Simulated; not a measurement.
in.yaml

```yaml
crystal:
  periodic: [false, false, false]
  atoms:
    - {symbol: Br, position_ang: [0.000000, -0.027447, 0.002959]}
    - {symbol: H, position_ang: [0.000000, 1.202929, -1.283344]}
    - {symbol: H, position_ang: [0.000000, 0.972928, 1.048806]}
basis:
  gaussian: {orbitals: cc-pVDZ}
total_charge: 1
magnetization: {spin_polarized: false}
correlation: {method: bccd_t, electrons: all, diis_vectors: 1}
```

```sh
$ dft run in.yaml --threads 1 --pin off --events-out ev --progress --plain --max-ram 2393MiB
```

Output:

```
404 factors; integrals over basis functions are off by at most 1.3e-3 eV
mean field evaluation 1: about -70018.1363 eV, gradient 1.7e1 eV
mean field evaluation 2: about -70018.1403 eV, gradient 1.7e1 eV
mean field evaluation 4: about -70019.2289 eV, gradient 1.3e0 eV
mean field evaluation 8: about -70019.2396 eV, gradient 3.9e-4 eV
mean field evaluation 16: about -70019.2396 eV, gradient 2.2e-6 eV
mean field -70019.23960243 eV, -2573.1595946442 hartree, gradient 2.2e-6 eV, S^2 0.000000; 0 other end points of the search recorded, 0 dependent functions left out
reference -70019.23960243 eV, -2573.1595946442 hartree; 18, 18 occupied and 19, 19 virtual orbitals, 404 factors
second order -4.26239097 eV of doubles, -0.00000000 eV of singles
cycle   1  -4.59770141 eV  change   -3.4e-1 eV  update   5.0e-2
cycle   2  -4.75734765 eV  change   -1.6e-1 eV  update   2.0e-2
cycle   3  -4.76411443 eV  change   -6.8e-3 eV  update   6.8e-3
cycle   4  -4.76978477 eV  change   -5.7e-3 eV  update   2.3e-3
cycle   5  -4.76955311 eV  change    2.3e-4 eV  update   1.2e-3
cycle   6  -4.77084340 eV  change   -1.3e-3 eV  update   6.3e-4
cycle   7  -4.77104882 eV  change   -2.1e-4 eV  update   3.2e-4
cycle   8  -4.77126963 eV  change   -2.2e-4 eV  update   1.1e-4
cycle   9  -4.77124705 eV  change    2.3e-5 eV  update   6.0e-5
cycle  10  -4.77128310 eV  change   -3.6e-5 eV  update   3.3e-5
cycle  11  -4.77128370 eV  change   -6.0e-7 eV  update   1.7e-5
perturbative correction -0.11454621 eV, -0.0042094957 hartree
Total energy: -70024.12543235 eV, -2573.3391455818 hartree
```

Ran on 1 thread of Arm Neoverse V2, shared host: 0.87 s wall, 0.15 GiB peak host memory.
